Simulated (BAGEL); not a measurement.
# HF/6-311+G(d,p) (density fitting with qzvpp-jkfit) run of CH2NOP (SMILES O=C=NP)

What is the energy change on altering one bond length of CH2NOP at HF/6-311+G** (density fitting with qzvpp-jkfit)? 

Program for the calculation: BAGEL 1.2.2.

**1. Starting point**

The species is CH2NOP (6 atoms), meant as a singlet with charge 0. SMILES: `O=C=NP`. The shape is that of a PBE0-D4/def2-TZVP optimisation. This is one conformer, not always the lowest.

Bond lengths: O1–C2 1.165 Å, C2–N3 1.198 Å, N3–P4 1.702 Å, P4–H5 1.422 Å, P4–H6 1.422 Å. Angles: O1–C2–N3 175.4°, C2–N3–P4 142.6°, N3–P4–H5 97.2°, N3–P4–H6 97.2°, H5–P4–H6 92.0°.

**2. The energy at HF/6-311+G(d,p) (density fitting with qzvpp-jkfit)**

Contents of input.json:

```json
{ "bagel": [

{
  "title": "molecule",
  "basis": "6-311+gss.json",
  "df_basis": "qzvpp-jkfit",
  "angstrom": true,
  "geometry": [
    { "atom": "O", "xyz": [    1.232700,   -2.074000,    1.254800 ] },
    { "atom": "C", "xyz": [    0.766600,   -1.160300,    0.703100 ] },
    { "atom": "N", "xyz": [    0.376900,   -0.185900,    0.124400 ] },
    { "atom": "P", "xyz": [   -1.036600,    0.580400,   -0.432400 ] },
    { "atom": "H", "xyz": [   -0.568100,    0.890800,   -1.738100 ] },
    { "atom": "H", "xyz": [   -0.729500,    1.884900,    0.042000 ] }
  ]
},
{ "title": "hf", "charge": 0 },
{ "title": "print", "file": "orbitals.molden", "orbitals": true }

]}
```

The basis set 6-311+G** is read from a file made from the Basis Set Exchange's data (not shown).

Started as:

```bash
BAGEL_NUM_THREADS=1 BAGEL input.json > input.out
```

Log:

```text
* using 1 threads per process

  ===============================================================
  ===============================================================

  *** Geometry ***

  { "atom" : "O", "xyz" : [      2.329465,     -3.919292,      2.371228 ] },
  { "atom" : "C", "xyz" : [      1.448664,     -2.192649,      1.328666 ] },
  { "atom" : "N", "xyz" : [      0.712238,     -0.351300,      0.235082 ] },
  { "atom" : "P", "xyz" : [     -1.958890,      1.096797,     -0.817118 ] },
  { "atom" : "H", "xyz" : [     -1.073553,      1.683368,     -3.284533 ] },
  { "atom" : "H", "xyz" : [     -1.378555,      3.561945,      0.079368 ] },

  Number of auxiliary basis functions:      393

  Since a DF basis is specified, we compute 2- and 3-index integrals:
    o Being stored without compression. Storage requirement is 0.037 GB

  Number of basis functions:      108
  Number of electrons      :       38

    * METHOD: MOLECULE                             0.13

  *** RHF ***

  === Nuclear Repulsion ===
   137.5063649138

      * DIIS with orbital gradients will be used.

  === RHF iteration (6-311+gss.json) ===
      0       -508.87720967          0.02404298           0.05
      1       -509.05955908          0.01576909           0.05
      2       -509.13626635          0.00191034           0.05
      3       -509.13859366          0.00078490           0.05
      4       -509.13891600          0.00016150           0.05
      5       -509.13894320          0.00010936           0.05
      6       -509.13895043          0.00003980           0.05
      7       -509.13895333          0.00001433           0.05
      8       -509.13895364          0.00000754           0.05
      9       -509.13895374          0.00000362           0.05
     10       -509.13895375          0.00000146           0.05
     11       -509.13895376          0.00000068           0.05
     12       -509.13895376          0.00000040           0.05
     13       -509.13895376          0.00000011           0.05
     14       -509.13895376          0.00000005           0.05
     15       -509.13895376          0.00000003           0.05
     16       -509.13895376          0.00000002           0.05
     17       -509.13895376          0.00000001           0.05
    * SCF iteration converged.

    * Permanent dipole moment:
           (    0.520684,    -0.750628,     0.466614) a.u.

    * METHOD: HF                                   0.99

    * METHOD: PRINT                                0.02

  ===============================================================
```

Wall time 1.3 s (1 thread of Arm Neoverse V2, shared host); peak memory 0.12 GiB.

**3. The distorted shape at the same level**

Contents of input.json:

```json
{ "bagel" : [

{
  "title" : "molecule",
  "basis" : "6-311+gss.json",
  "df_basis" : "qzvpp-jkfit",
  "angstrom" : true,
  "geometry" : [
    { "atom" : "O", "xyz" : [       1.302624,      -2.211073,       1.337566 ] },
    { "atom" : "C", "xyz" : [       0.766600,      -1.160300,       0.703100 ] },
    { "atom" : "N", "xyz" : [       0.376900,      -0.185900,       0.124400 ] },
    { "atom" : "P", "xyz" : [      -1.036600,       0.580400,      -0.432400 ] },
    { "atom" : "H", "xyz" : [      -0.568100,       0.890800,      -1.738100 ] },
    { "atom" : "H", "xyz" : [      -0.729500,       1.884900,       0.042000 ] }
  ]
},

{
  "title" : "hf"
},

{
  "title" : "print",
  "file" : "orbitals.molden",
  "orbitals" : true
}

]}
```

The basis set 6-311+G** is read from a file made from the Basis Set Exchange's data (not shown).

Started as:

```bash
BAGEL_NUM_THREADS=1 BAGEL input.json > input.out
```

Log:

```text
* using 1 threads per process

  ===============================================================
  ===============================================================

  *** Geometry ***

  { "atom" : "O", "xyz" : [      2.461603,     -4.178322,      2.527633 ] },
  { "atom" : "C", "xyz" : [      1.448664,     -2.192649,      1.328666 ] },
  { "atom" : "N", "xyz" : [      0.712238,     -0.351300,      0.235082 ] },
  { "atom" : "P", "xyz" : [     -1.958890,      1.096797,     -0.817118 ] },
  { "atom" : "H", "xyz" : [     -1.073553,      1.683368,     -3.284533 ] },
  { "atom" : "H", "xyz" : [     -1.378555,      3.561945,      0.079368 ] },

  Number of auxiliary basis functions:      393

  Since a DF basis is specified, we compute 2- and 3-index integrals:
    o Being stored without compression. Storage requirement is 0.037 GB

  Number of basis functions:      108
  Number of electrons      :       38

    * METHOD: MOLECULE                             0.13

  *** RHF ***

  === Nuclear Repulsion ===
   133.0399768298

      * DIIS with orbital gradients will be used.

  === RHF iteration (6-311+gss.json) ===
      0       -508.81987205          0.02523966           0.05
      1       -508.97623646          0.01866734           0.05
      2       -509.08470292          0.00257709           0.05
      3       -509.08763324          0.00115502           0.05
      4       -509.08834963          0.00040636           0.05
      5       -509.08842338          0.00009467           0.05
      6       -509.08843723          0.00004740           0.05
      7       -509.08844177          0.00001901           0.05
      8       -509.08844236          0.00001116           0.05
      9       -509.08844255          0.00000554           0.05
     10       -509.08844259          0.00000260           0.05
     11       -509.08844260          0.00000121           0.05
     12       -509.08844260          0.00000048           0.05
     13       -509.08844260          0.00000022           0.05
     14       -509.08844260          0.00000010           0.05
     15       -509.08844260          0.00000006           0.05
     16       -509.08844260          0.00000003           0.05
     17       -509.08844260          0.00000002           0.05
     18       -509.08844260          0.00000001           0.05
     19       -509.08844260          0.00000001           0.05
    * SCF iteration converged.

    * Permanent dipole moment:
           (    0.836782,    -1.307452,     0.805884) a.u.

    * METHOD: HF                                   1.09

    * METHOD: PRINT                                0.02

  ===============================================================
```

Run time: 1.4 s. Hardware: 1 thread of Arm Neoverse V2, shared host; peak memory 0.12 GiB.

**4. Results**

Level: HF/6-311+G** (density fitting with qzvpp-jkfit).

```
                                                         quantity          value
                                        first shape: total energy  -509.13895 Eh
                                       first shape: dipole moment         2.61 D
                                         first shape: HOMO energy      -10.34 eV
                                         first shape: LUMO energy        1.31 eV
                                       first shape: HOMO–LUMO gap       11.65 eV
                                    distorted shape: total energy  -509.08844 Eh
                                   distorted shape: dipole moment         4.45 D
                                     distorted shape: HOMO energy      -10.80 eV
                                     distorted shape: LUMO energy        1.14 eV
                                   distorted shape: HOMO–LUMO gap       11.94 eV
energy change with the O1–C2 bond stretched from 1.165 to 1.339 Å       1.374 eV
```

**Reading.** With the O1–C2 bond stretched from 1.165 to 1.339 Å the energy rises by 1.37 eV (133 kJ/mol). The first shape isn't relaxed at this level, so the change isn't measured from a minimum.
